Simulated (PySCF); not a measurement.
**AlHSCl (SMILES [SH][Al][Cl]) at U-r2SCAN/STO-3G**

Aim: the vertical doublet–quartet gap of AlHSCl at U-r2SCAN/STO-3G, from 2 runs. Input form: a Python script.

The calculation is run with PySCF 2.14.0.

8 further runs of the same task are left out: 8 set aside as unsound or not needed.

### Step 1. The system as given

AlHSCl: 4 atoms, total charge 0, spin state doublet. SMILES: `[SH][Al][Cl]`. Geometry: relaxed at PBE0-D4/def2-TZVP.

Bond lengths: S1–Al2 2.193 Å, Al2–Cl3 2.107 Å, S1–H4 1.345 Å. Angles: S1–Al2–Cl3 115.5°, Al2–S1–H4 92.8°.

### Step 2. A single-point energy at U-r2SCAN/STO-3G

Input file job.py:

```python
from pyscf import gto, dft

system = gto.Mole()
system.atom = '''
S    0.439800   0.984900  -0.744700
Al  -0.394100  -0.525900   0.609100
Cl   0.226200  -2.507400   0.251000
H   -0.216400   1.988100  -0.135600
'''
system.charge = 0
system.spin = 1
system.verbose = 3
system.max_memory = 1860
system.basis = 'sto-3g'
system.build()

calc0 = dft.UKS(system, xc='r2scan')
calc0.conv_tol = 1e-10
calc0.grids.level = 5
calc0.kernel()
if not calc0.converged:
    calc0 = calc0.newton().run(calc0.mo_coeff, calc0.mo_occ)

energy = calc0.e_tot
print('Final energy', energy)
```

Run with:

```console
OMP_NUM_THREADS=1 python job.py
```

Log:

```text
WARN: HOMO -0.152153604365729 >= LUMO -0.15215360436573

converged SCF energy = -1089.08403435026  <S^2> = 0.75374737  2S+1 = 2.0037439
Final energy -1089.0840343502641
```

It took 14 s on 1 thread of Arm Neoverse V2, shared host; peak memory 0.25 GiB.

### Step 3. The quartet at the same level

Input file calc.py:

```python
from pyscf import gto, dft

molecule = gto.Mole()
molecule.atom = [
    ('S', (0.439800, 0.984900, -0.744700)),
    ('Al', (-0.394100, -0.525900, 0.609100)),
    ('Cl', (0.226200, -2.507400, 0.251000)),
    ('H', (-0.216400, 1.988100, -0.135600)),
]
molecule.max_memory = 1860
molecule.spin = 3
molecule.basis = 'sto-3g'
molecule.verbose = 3
molecule.build()

mf = dft.UKS(molecule, xc='r2scan')
mf.grids.level = 5
mf.conv_tol = 1e-10
mf.kernel()
if not mf.converged:
    mf = mf.newton().run(mf.mo_coeff, mf.mo_occ)

e_tot = mf.e_tot
print('Final energy', e_tot)
```

Run with:

```console
OMP_NUM_THREADS=1 python calc.py
```

Log:

```text
WARN: HOMO 0.0275572446101482 >= LUMO -0.301223248980349

WARN: HOMO 0.0697403110270904 >= LUMO -0.0405907051028512

WARN: HOMO 0.106119065571733 >= LUMO -0.0988144949544756

WARN: HOMO 0.122360756860789 >= LUMO -0.12152417683397

WARN: HOMO 0.128117231868022 >= LUMO -0.131438841050803

WARN: HOMO 0.131644357122731 >= LUMO -0.134492455698814

WARN: HOMO 0.12982151059645 >= LUMO -0.143376390215116

WARN: HOMO 0.129992119806044 >= LUMO -0.143331380549702

WARN: HOMO 0.130259105742942 >= LUMO -0.144212495549054

WARN: HOMO 0.130182387740624 >= LUMO -0.141883678017453

WARN: HOMO 0.130239472856636 >= LUMO -0.141507788021103

WARN: HOMO 0.130242837816688 >= LUMO -0.14154653040131

WARN: HOMO 0.130245134229759 >= LUMO -0.141574816012518

WARN: HOMO 0.130245146382606 >= LUMO -0.141564737590465

WARN: HOMO 0.130245873106275 >= LUMO -0.141565831181287

WARN: HOMO 0.130245787585108 >= LUMO -0.141565673929281

WARN: HOMO 0.130245784686468 >= LUMO -0.141565709707212

WARN: HOMO 0.130245784111227 >= LUMO -0.141565669448651

converged SCF energy = -1088.85185746394  <S^2> = 3.7518169  2S+1 = 4.0009083
Final energy -1088.8518574639427
```

Run time: 12 s. Hardware: 1 thread of Arm Neoverse V2, shared host; peak memory 0.25 GiB.

### Step 4. Outcome

Level: U-r2SCAN/STO-3G.

```
                                        quantity           value
                           doublet: total energy  -1089.08403 Eh
                          doublet: dipole moment          4.10 D
     doublet: HOMO energy (highest over α and β)        -1.90 eV
      doublet: LUMO energy (lowest over α and β)         0.47 eV
                                   doublet: ⟨S²⟩           0.754
                           quartet: total energy  -1088.85186 Eh
                          quartet: dipole moment          5.42 D
                                   quartet: ⟨S²⟩           3.752
vertical energy of the quartet above the doublet        6.318 eV
```

**Reading.** At this shape the quartet lies 6.32 eV (610 kJ/mol) above the doublet. In a minimal basis such a difference can be off by several eV, whatever the method. Mulliken charges (quartet) run from -0.41 on Cl3 to +0.23 on Al2; they depend strongly on the basis.
